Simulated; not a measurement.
Reaction (isomerisation): `CC(F)=C=N` → `NC1(F)C=C1`

Isolated molecules relaxed with PBE0-D4/def2-TZVP; ΔE leaves out vibrations. CCSD(T)/CBS is the MP2 limit (def2-TZVPP, def2-QZVPP) plus CCSD(T) − MP2 in def2-TZVPP, frozen cores. DFT in def2-TZVPP. B3LYP here is the variant with VWN-RPA as its local correlation; programs differ in this. HSE06 is defined as in plane-wave codes. Each species was taken in one conformer, which may not be the lowest.

| level | ΔE (kcal/mol) | difference from CCSD(T)/CBS |
| --- | --- | --- |
| revPBE-D4 | 16.6 | 3.6 |
| BLYP-D4 | 21.1 | 8.1 |
| PBE0-D4 | 13.1 | 0.1 |
| r2SCAN0-D4 | 12.8 | -0.2 |
| B2PLYP | 16.6 | 3.6 |
| B3LYP | 18.6 | 5.6 |
| r2SCANh | 14.5 | 1.5 |
| HSE06 | 13.5 | 0.5 |
| MP2/def2-SVP | 11.3 | -1.7 |
| CCSD/def2-SVP | 13.8 | 0.8 |
| CCSD(T)/CBS | 13.0 | 0 |

Largest T1 diagnostic among the species: 0.013.

From r2SCAN to r2SCAN0 (25 % exact exchange), in def2-TZVPP and without D4, ΔE moves by −2.9 kcal/mol. In def2-TZVPP, CCSD(T) changes the Hartree–Fock value by −1.0 kcal/mol (the triples alone add +0.5 kcal/mol) and MP2 changes it by −4.1 kcal/mol. At CCSD(T), def2-SVP lies +1.5 kcal/mol from the extrapolated value and def2-TZVPP +1.9 kcal/mol.

CCSD(T)/CBS has its own doubt, a few kJ/mol and more with outer-core shells, so smaller differences from it don't rank the levels.

Wall-clock times of runs on species here (9 atoms): revPBE-D4/def2-TZVPP single point (2 runs), 2.1 to 2.4 s each; PBE0-D4/def2-TZVPP single point (2 runs), 2.8 to 3.2 s each; MP2/def2-QZVPP single point (2 runs), 24 to 26 s each; PBE0-D4/def2-TZVP vibrational analysis (2 runs), 2.3 to 2.5 min each. They ran on 2 threads of Arm Neoverse V1 or Arm Neoverse V2. The hosts were shared, and the program was a development build.
